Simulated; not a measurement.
in.yaml

```yaml
crystal:
  periodic: [false, false, false]
  atoms:
    - {symbol: N, position_ang: [0.000000, 0.000000, 0.000000]}
    - {symbol: S, position_ang: [0.000000, 0.000000, 1.485600]}
basis:
  gaussian: {orbitals: def2-TZVPP}
magnetization: {spin_polarized: false, initial_magnetization: 1}
correlation: {method: fci, electrons: all, diis_vectors: 2}
accuracy: high
scf: {omitted_lower_state_checks: [cluster_reference]}
```

```sh
$ dft run in.yaml --threads 1 --pin off --events-out ev --progress --plain --max-ram 2393MiB
```

**Question.** What does the program do with this input?

**Answer.** Refused. The settings were drawn as a stress test.
```
Error: "diis_vectors" apply only to coupled cluster; leave them out
```

Time and hardware: the calculation behind this (2 atoms in its input) lasted 0.03 s of wall time on one thread of Intel Xeon Platinum 8488C. The host was shared, so the time is rough. The program was a development build.
